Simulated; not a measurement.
in.yaml

```yaml
crystal:
  periodic: [false, false, false]
  atoms:
    - {symbol: Ga, position_ang: [0.064568, 0.023750, 1.497144]}
    - {symbol: Ga, position_ang: [-0.100306, 0.032122, -1.503868]}
    - {symbol: H, position_ang: [-0.023685, 1.096765, -0.005787]}
    - {symbol: H, position_ang: [0.059423, -1.152637, 0.012511]}
basis:
  gaussian: {orbitals: aug-cc-pVDZ}
magnetization: {spin_polarized: false}
correlation: {method: bccd_t, electrons: outside_noble_gas}
scf: {omitted_lower_state_checks: [cluster_reference]}
output: {forces: true}
```

```sh
$ dft run in.yaml --threads 1 --pin off --events-out ev --progress --plain --max-ram 2393MiB
```

(1) Roughly how long does this take on 1 thread of Arm Neoverse V2, shared host, and how much host memory?

```
these checks for a lower state are left out or cut short: cluster_reference
986 factors; integrals over basis functions are off by at most 4.6e-4 eV
mean field evaluation 1: about -104696.8690 eV, gradient 8.8e0 eV
mean field evaluation 2: about -104696.8714 eV, gradient 8.8e0 eV
mean field evaluation 4: about -104697.4025 eV, gradient 7.5e-1 eV
mean field evaluation 8: about -104697.4097 eV, gradient 2.7e-4 eV
mean field -104697.40970945 eV, -3847.5588403691 hartree, gradient 1.3e-6 eV, S^2 0.000000; 1 other end points of the search recorded, 0 dependent functions left out; unrestricted orbitals would lower it
28 core orbitals not correlated: weight in the atoms' cores, before any rotation towards them, 0.999 or more for the frozen orbitals, at most 0.001 for the correlated occupied ones
reference -104697.40970945 eV, -3847.5588403691 hartree; 4, 4 occupied and 58, 58 virtual orbitals, 986 factors
second order -3.26853466 eV of doubles, -0.00000000 eV of singles
cycle   1  -3.95899578 eV  change   -6.9e-1 eV  update   8.3e-2
cycle   2  -4.24778690 eV  change   -2.9e-1 eV  update   3.3e-2
cycle   3  -4.25726144 eV  change   -9.5e-3 eV  update   8.9e-3
cycle   4  -4.25678084 eV  change    4.8e-4 eV  update   3.1e-3
cycle   5  -4.25687544 eV  change   -9.5e-5 eV  update   1.0e-3
cycle   6  -4.25669923 eV  change    1.8e-4 eV  update   3.8e-4
cycle   7  -4.25676788 eV  change   -6.9e-5 eV  update   1.7e-4
cycle   8  -4.25687501 eV  change   -1.1e-4 eV  update   7.3e-5
cycle   9  -4.25685190 eV  change    2.3e-5 eV  update   3.6e-5
cycle  10  -4.25683980 eV  change    1.2e-5 eV  update   1.8e-5
cycle  11  -4.25683914 eV  change    6.6e-7 eV  update   9.4e-6
cycle  12  -4.25684233 eV  change   -3.2e-6 eV  update   4.3e-6
cycle  13  -4.25684237 eV  change   -3.9e-8 eV  update   2.2e-6
perturbative correction -0.13278003 eV, -0.0048795761 hartree
the calculation of the forces begins
mean field evaluation 16: about -104697.4073 eV, gradient 2.6e-2 eV
Total energy: -104701.79933184 eV, -3847.7201560167 hartree
Atom 0 at     0.064568     0.023750     1.497144 Å, force     0.024289    -0.149237     0.324037 eV/Å
Atom 1 at    -0.100306     0.032122    -1.503868 Å, force    -0.004703    -0.211816    -0.267693 eV/Å
Atom 2 at    -0.023685     1.096765    -0.005787 Å, force    -0.000579     0.136775     0.014709 eV/Å
Atom 3 at     0.059423    -1.152637     0.012511 Å, force    -0.019007     0.224278    -0.071054 eV/Å
Dipole moment:     0.008891     0.037104    -0.018619 e Å
Checks for a lower state left out: cluster_reference
```

Forces (eV/Å):
```
Ga   0.024 -0.149  0.324
Ga  -0.005 -0.212 -0.268
H   -0.001  0.137  0.015
H   -0.019  0.224 -0.071
```

Answers

(1) 8 s wall and 0.35 GiB.
